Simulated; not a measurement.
Zinc-blende GaP: smallest direct gap on the k points sampled by level of theory

No measured value is used here.

```
level (code)                              value (eV)  cell (Å³/atom)
----------------------------------------  ----------  --------------
LDA                              (withheld)           20.24
LDA+SOC                                1.58           20.24
PBE                                    1.83           20.24
PBE+SOC                                1.80           20.24
PBE-D3(BJ)                             1.85           20.19
PBE-D4                                 1.91           20.05
rVV10                                  1.33           21.08
r²SCAN-D4                              2.47           20.01
B3LYP (VWN-RPA form)             (withheld)           20.24
dielectric-dependent PBE hybrid  (withheld)           20.24
PBE0                                   3.42           20.24
Hartree–Fock                     (withheld)           20.24
```

**Question.** Fill in the missing entries.

**Answer.** 
- LDA, value (eV): 1.61
- B3LYP (VWN-RPA form), value (eV): 2.98
- dielectric-dependent PBE hybrid, value (eV): 2.42
- Hartree–Fock, value (eV): 9.05

At these levels the smallest gap is indirect and lower: LDA 1.44, LDA+SOC 1.41, PBE 1.59, PBE+SOC 1.57, PBE-D3(BJ) 1.59, PBE-D4 1.58, r²SCAN-D4 1.83, B3LYP (VWN-RPA form) 2.80, dielectric-dependent PBE hybrid 2.09, PBE0 2.91, Hartree–Fock 7.58 eV. Computed values are for a static lattice. Spin–orbit coupling is included only where a level's name says +SOC; with heavier elements it mostly lowers gaps and can invert bands.  The dielectric-dependent PBE hybrid took an exact-exchange fraction of 0.096 (1/ε∞ as computed). Values are at the measured cell; PBE-D3(BJ) at the level's own relaxed cell; PBE-D4 at the level's own relaxed cell; rVV10 at the level's own equilibrium cell; r²SCAN-D4 at the level's own relaxed cell. Cutoffs and k meshes differ between the levels. The program's density-functional and Hartree–Fock values are scalar-relativistic unless marked +SOC, with PAW data made under PBE.
